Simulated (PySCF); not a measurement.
# B2H4Cl− (SMILES B[BH2-]Cl) at CAM-B3LYP/aug-cc-pVDZ (density fitting with cc-pvtz-jkfit)

Aim: the vertical ionisation energy of B2H4Cl− at CAM-B3LYP/aug-cc-pVDZ (density fitting with cc-pvtz-jkfit), from 2 runs. 

The calculation is run with PySCF 2.14.0.

2 further runs of the same task are left out: 2 set aside as unsound or not needed.

**1. Starting point**

B2H4Cl− has 7 atoms, charge -1, and is taken as a singlet. SMILES: `B[BH2-]Cl`. The coordinates come from a GFN2-xTB relaxation.

Bond lengths: B1–B2 1.668 Å, B2–Cl3 1.942 Å, B1–H4 1.187 Å, B1–H5 1.193 Å, B2–H6 1.214 Å, B2–H7 1.214 Å. Angles: B1–B2–Cl3 113.1°, B1–B2–H6 113.6°, B1–B2–H7 113.5°, Cl3–B2–H6 103.6°, Cl3–B2–H7 103.7°, B2–B1–H4 127.5°, B2–B1–H5 119.9°, H6–B2–H7 108.4°, H4–B1–H5 112.6°.

**2. The energy at CAM-B3LYP/aug-cc-pVDZ (density fitting with cc-pvtz-jkfit)**

run.py reads:

```python
from pyscf import gto, dft

mol = gto.M(
    atom=[
    ('B', (-0.832540, -0.102690, -0.575030)),
    ('B', (0.541540, 0.210460, 0.317780)),
    ('Cl', (1.136380, -1.313640, 1.363130)),
    ('H', (-1.443690, -1.119080, -0.629330)),
    ('H', (-1.303990, 0.752440, -1.259920)),
    ('H', (0.393860, 1.085900, 1.146030)),
    ('H', (1.508450, 0.486610, -0.362670)),
],
    verbose=3,
    spin=0,
    max_memory=1860,
    basis='aug-cc-pvdz',
    charge=-1,
)

ks = dft.RKS(mol)
ks.xc = 'cam-b3lyp'
ks = ks.density_fit(auxbasis='cc-pvtz-jkfit')
ks.conv_tol = 1e-10
ks.grids.level = 4
ks.kernel()
if not ks.converged:
    ks = ks.newton().run(ks.mo_coeff, ks.mo_occ)

energy = ks.e_tot
print('Final energy', energy)
```

Run with:

```sh
$ OMP_NUM_THREADS=1 python run.py
```

Log:

```text
converged SCF energy = -512.330305556932
Final energy -512.3303055569319
```

Wall time 6.6 s (1 thread of AMD EPYC 9R14 (Zen 4), shared host); peak memory 0.47 GiB.

**3. Doublet neutral B2H4Cl, same level**

input.py reads:

```python
from pyscf import gto, dft

mol = gto.M(
    atom='''
B       -0.832540      -0.102690      -0.575030
B        0.541540       0.210460       0.317780
Cl       1.136380      -1.313640       1.363130
H       -1.443690      -1.119080      -0.629330
H       -1.303990       0.752440      -1.259920
H        0.393860       1.085900       1.146030
H        1.508450       0.486610      -0.362670
''',
    max_memory=1860,
    basis='aug-cc-pvdz',
    spin=1,
    verbose=3,
)

calc0 = dft.UKS(mol)
calc0.xc = 'cam-b3lyp'
calc0 = calc0.density_fit(auxbasis='cc-pvtz-jkfit')
calc0.grids.level = 4
calc0.conv_tol = 1e-10
calc0.kernel()
if not calc0.converged:
    calc0 = calc0.newton().run(calc0.mo_coeff, calc0.mo_occ)

e_final = calc0.e_tot
print('Final energy', e_final)
```

Run with:

```sh
$ OMP_NUM_THREADS=1 python input.py
```

Log:

```text
converged SCF energy = -512.179730689621  <S^2> = 0.75490896  2S+1 = 2.004903
Final energy -512.1797306896208
```

Wall time 15 s (1 thread of AMD EPYC 9R14 (Zen 4), shared host); peak memory 0.47 GiB.

**4. Results**

Level: CAM-B3LYP/aug-cc-pVDZ (density fitting with cc-pvtz-jkfit).

| quantity | value |
| --- | --- |
| singlet B2H4Cl−: total energy | -512.33031 Eh |
| singlet B2H4Cl−: HOMO energy | -3.20 eV |
| singlet B2H4Cl−: LUMO energy | 3.38 eV |
| singlet B2H4Cl−: HOMO–LUMO gap (to an unbound level, set by the basis) | 6.58 eV |
| doublet neutral B2H4Cl: total energy | -512.17973 Eh |
| doublet neutral B2H4Cl: dipole moment | 1.27 D |
| doublet neutral B2H4Cl: HOMO energy (highest over α and β) | -9.87 eV |
| doublet neutral B2H4Cl: LUMO energy (lowest over α and β) | -5.04 eV |
| doublet neutral B2H4Cl: ⟨S²⟩ | 0.755 |
| vertical detachment energy (to the doublet neutral) | 4.097 eV |

The vertical ionisation energy comes to 4.10 eV (395 kJ/mol). The negative HOMO energy of the first species, 3.20 eV, lies 0.90 eV below that difference.
